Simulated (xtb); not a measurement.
# C3H6F (SMILES C[CH]CF) at GFN2-xTB

What is the vertical doublet–quartet gap of C3H6F at GFN2-xTB? 

The calculation is run with xtb 6.7.1.

7 further runs of the same task are left out: 7 set aside as unsound or not needed.

## Step 1: Starting point

C3H6F has 10 atoms, charge 0, and is taken as a doublet. As SMILES, `C[CH]CF`. The coordinates come from a PBE0-D4/def2-TZVP relaxation. This is one conformer, not always the lowest.

Bond lengths: C1–C2 1.480 Å, C2–C3 1.475 Å, C3–F4 1.396 Å, C1–H5 1.093 Å, C1–H6 1.101 Å, C1–H7 1.091 Å, C2–H8 1.083 Å, C3–H9 1.101 Å, C3–H10 1.093 Å. Some angles: C1–C2–C3 120.8°, C2–C3–F4 111.1°, C1–C2–H8 120.3°, C3–C2–H8 118.4°, C2–C1–H5 111.2°, C2–C1–H6 111.4°, C2–C1–H7 111.8°, C2–C3–H9 111.8°, C2–C3–H10 111.7°, F4–C3–H9 105.8°.

## Step 2: Energy and forces at GFN2-xTB

The input, .CHRG:

```
0
```

The input, .UHF:

```
1
```

The input, start.xyz:

```xyz
10

C     -0.91670     0.89280     0.09040
C      0.44010     0.38670    -0.21320
C      0.78220    -1.03190    -0.00070
F     -0.13020    -1.87090    -0.64260
H     -1.68540     0.20070    -0.26430
H     -1.07070     1.00160     1.17540
H     -1.09530     1.87040    -0.35940
H      1.23720     1.07630    -0.46380
H      0.74410    -1.30700     1.06450
H      1.77790    -1.26980    -0.38360
```

The run is started by

```console
$ xtb start.xyz --gfn 2 --grad -P 1 | tee xtb.out
```

Output:

```text
* xtb version 6.7.1
[...]
          :  # basis functions                  22          :
[...]
          :  # electrons                        25          :
[...]
          :  Hamiltonian                  GFN2-xTB          :
[...]
          :  net charge                          0          :
          :  unpaired electrons                  1          :
[...]
   *** convergence criteria satisfied after 9 iterations ***
[...]
         ::                     SUMMARY                     ::
         :::::::::::::::::::::::::::::::::::::::::::::::::::::
         :: total energy             -14.130221475193 Eh    ::
         :: gradient norm              0.012540509154 Eh/a0 ::
         :: HOMO-LUMO gap              9.540880955135 eV    ::
         ::.................................................::
         :: SCC energy               -14.273217101694 Eh    ::
         :: -> isotropic ES            0.016424447292 Eh    ::
         :: -> anisotropic ES          0.001636343813 Eh    ::
         :: -> anisotropic XC          0.001916468497 Eh    ::
         :: -> dispersion             -0.003725251188 Eh    ::
         :: repulsion energy           0.142995626502 Eh    ::
         :: add. restraining           0.000000000000 Eh    ::
         :: total charge              -0.000000000000 e     ::
         :::::::::::::::::::::::::::::::::::::::::::::::::::::
[...]
        13        1.0000           -0.3186539              -8.6710 (HOMO)
        14                          0.0319670               0.8699 (LUMO)
[...]
     #   Z          covCN         q      C6AA      α(0)
     1   6 C        3.751    -0.097    22.416     6.752
     2   6 C        2.883    -0.070    29.739     8.940
     3   6 C        3.608     0.110    19.262     6.340
     4   9 F        0.783    -0.264    11.914     4.077
     5   1 H        0.924     0.068     2.108     2.271
     6   1 H        0.923     0.059     2.212     2.326
     7   1 H        0.924     0.047     2.356     2.400
     8   1 H        0.925     0.036     2.506     2.476
     9   1 H        0.923     0.058     2.218     2.329
    10   1 H        0.924     0.052     2.290     2.367
[...]
molecular dipole:
                 x           y           z       tot (Debye)
 q only:        0.246       0.609       0.445
   full:        0.353       0.643       0.550       2.330
molecular quadrupole (traceless):
[...]
          | TOTAL ENERGY              -14.130221475193 Eh   |
          | GRADIENT NORM               0.012540509154 Eh/α |
          | HOMO-LUMO GAP               9.540880955135 eV   |
           -------------------------------------------------
[...]
```

Standard error:

```text
normal termination of xtb
```

Run time: 0.029 s. Hardware: 1 thread of Intel Xeon 6975P-C (Granite Rapids), shared host.

## Step 3: The quartet at the same level

.CHRG is that of step 2.

The input, .UHF:

```
3
```

The input, struc.xyz:

```xyz
10

C     -0.916700     0.892800     0.090400
C      0.440100     0.386700    -0.213200
C      0.782200    -1.031900    -0.000700
F     -0.130200    -1.870900    -0.642600
H     -1.685400     0.200700    -0.264300
H     -1.070700     1.001600     1.175400
H     -1.095300     1.870400    -0.359400
H      1.237200     1.076300    -0.463800
H      0.744100    -1.307000     1.064500
H      1.777900    -1.269800    -0.383600
```

The run is started by

```console
$ xtb struc.xyz --grad --json --gfn 2 | tee run.log
```

Output:

```text
* xtb version 6.7.1
[...]
          :  # basis functions                  22          :
[...]
          :  # electrons                        25          :
[...]
          :  Hamiltonian                  GFN2-xTB          :
[...]
          :  net charge                          0          :
          :  unpaired electrons                  3          :
[...]
   *** convergence criteria satisfied after 12 iterations ***
[...]
         ::                     SUMMARY                     ::
         :::::::::::::::::::::::::::::::::::::::::::::::::::::
         :: total energy             -13.648310589216 Eh    ::
         :: gradient norm              0.876060937302 Eh/a0 ::
         :: HOMO-LUMO gap              1.283188440031 eV    ::
         ::.................................................::
         :: SCC energy               -13.791306215718 Eh    ::
         :: -> isotropic ES            0.013058927481 Eh    ::
         :: -> anisotropic ES          0.000703715773 Eh    ::
         :: -> anisotropic XC          0.000481258968 Eh    ::
         :: -> dispersion             -0.003668442138 Eh    ::
         :: repulsion energy           0.142995626502 Eh    ::
         :: add. restraining           0.000000000000 Eh    ::
         :: total charge               0.000000000000 e     ::
         :::::::::::::::::::::::::::::::::::::::::::::::::::::
[...]
        14        1.0000            0.0563834               1.5343 (HOMO)
        15                          0.1035397               2.8175 (LUMO)
[...]
     #   Z          covCN         q      C6AA      α(0)
     1   6 C        3.751    -0.092    22.313     6.736
     2   6 C        2.883    -0.054    29.327     8.878
     3   6 C        3.608    -0.036    21.763     6.739
     4   9 F        0.783    -0.224    11.485     4.003
     5   1 H        0.924     0.092     1.859     2.132
     6   1 H        0.923     0.056     2.242     2.342
     7   1 H        0.924     0.059     2.208     2.324
     8   1 H        0.925     0.020     2.733     2.585
     9   1 H        0.923     0.097     1.811     2.105
    10   1 H        0.924     0.080     1.978     2.199
[...]
molecular dipole:
                 x           y           z       tot (Debye)
 q only:        0.039       0.627       0.437
   full:        0.199       0.717       0.582       2.403
molecular quadrupole (traceless):
[...]
          | TOTAL ENERGY              -13.648310589216 Eh   |
          | GRADIENT NORM               0.876060937302 Eh/α |
          | HOMO-LUMO GAP               1.283188440031 eV   |
           -------------------------------------------------
[...]
```

Standard error:

```text
normal termination of xtb
```

Run time: 0.029 s. Hardware: 1 thread of Intel Xeon 6975P-C (Granite Rapids), shared host.

## Step 4: Outcome

At GFN2-xTB:

| quantity | value |
| --- | --- |
| doublet: total energy | -14.13022 Eh |
| doublet: dipole moment | 2.33 D |
| doublet: HOMO energy (partly filled) | -8.67 eV |
| doublet: LUMO energy | 0.87 eV |
| doublet: dispersion energy | -9.78 kJ/mol |
| doublet: largest force on an atom | 0.342 eV/Å |
| doublet: mean polarisability (D4 model) | 40.3 bohr³ |
| quartet: total energy | -13.64831 Eh |
| quartet: dipole moment | 2.40 D |
| quartet: dispersion energy | -9.63 kJ/mol |
| quartet: largest force on an atom | 32.111 eV/Å |
| quartet: mean polarisability (D4 model) | 40.0 bohr³ |
| vertical energy of the quartet above the doublet | 13.113 eV |

The method runs without spin polarisation, so open shells lack the exchange term that lowers high spin: such gaps come out too high and can have the wrong sign. The largest force (doublet) is 0.34 eV/Å: the shape isn't a stationary point for this species at this level. At this shape the quartet lies 13.11 eV (302 kcal/mol) above the doublet. Mulliken charges (doublet) run from -0.26 on F4 to +0.11 on C3. Mulliken charges (quartet) run from -0.22 on F4 to +0.10 on H9.
